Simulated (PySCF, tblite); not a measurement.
# A complex of bromotrifluoromethane and bromide

A gas-phase complex of bromotrifluoromethane and bromide; charge -1, singlet. The structure comes from a short search (6 tight-binding starts) and was relaxed by PBE0-D3(BJ)/def2-SVPD; another way of binding may lie lower. Frequencies by PBE0-D3(BJ)/def2-SVPD show no clear imaginary mode.

```tsv
part	name	SMILES	atoms	charge	multiplicity
1	bromotrifluoromethane	FC(F)(F)Br	1–5	0	1
2	bromide	[Br-]	6	-1	1
```

Coordinates in Å:
```
F1     -0.834   -0.689   -0.976
C2     -0.162   -0.085    0.015
F3     -0.587   -0.635    1.161
F4     -0.561    1.195    0.029
Br5     1.763   -0.246   -0.207
Br6     4.747   -0.496   -0.561
```

```
  contact  kind (by geometry)  distance (Å)  angle (°)
Br5···Br6  short halogen bond         3.015        180
```

Interaction energies are complex less parts, with the parts frozen as they stand in it; counterpoise-corrected, in kcal/mol (PySCF).

Question: How strongly do the parts interact, level by level?

Answer: 
```
                 level  interaction  superposition error removed
wB97M-D3(BJ)/def2-SVPD       -12.72                        -0.50
 PBE0-D3(BJ)/def2-SVPD       -15.74                        -0.54
```

Question: What holds them together? Decompose the wB97M-D3(BJ)/def2-SVPD energy: frozen parts, their antisymmetrised product, then relaxation.

Answer: electrostatic -24.6, Pauli repulsion +27.7, orbital relaxation -15.6, dispersion correction -0.8 kcal/mol, which sum to the value before the counterpoise correction; the Pauli term holds the exchange-correlation of the frozen density too. Of the attraction, 60 % is electrostatic, 38 % is orbital relaxation, 2 % is dispersion correction.

The parts were also relaxed and run alone, at the levels used for the complex: shieldings by PBE0/aug-pcSseg-2; core levels by delta-SCF with SCAN, aug-pcX-2 on the ionised atom and aug-pcseg-1 elsewhere, spin-free X2C.

Values alone: C2–Br5 bond (Å): 1.928; shielding of Br5 (ppm): 1726.5; shielding of Br6 (ppm): 3127.3; shielding of C2 (ppm): 36.9; F1 1s core level (eV): 694.81; C2 1s core level (eV): 299.75.

Question: How do these values change when the complex forms?

Answer: 
```tsv
property	alone	in the complex	change
C2–Br5 bond (Å)	1.928	1.944	+0.016
shielding of Br5 (ppm)	1726.5	1820.9	+94.5
shielding of Br6 (ppm)	3127.3	2739.3	-388.0
shielding of C2 (ppm)	36.9	37.6	+0.8
F1 1s core level (eV)	694.81	690.41	-4.40
C2 1s core level (eV)	299.75	294.05	-5.70
```

The core-hole state of C2 is spin-contaminated (⟨S²⟩ 0.83 against 0.75 for a pure doublet), so that value and differences from it are less sure.

Shieldings and excitations lack spin-orbit coupling, which matters at and next to atoms heavier than Zn.
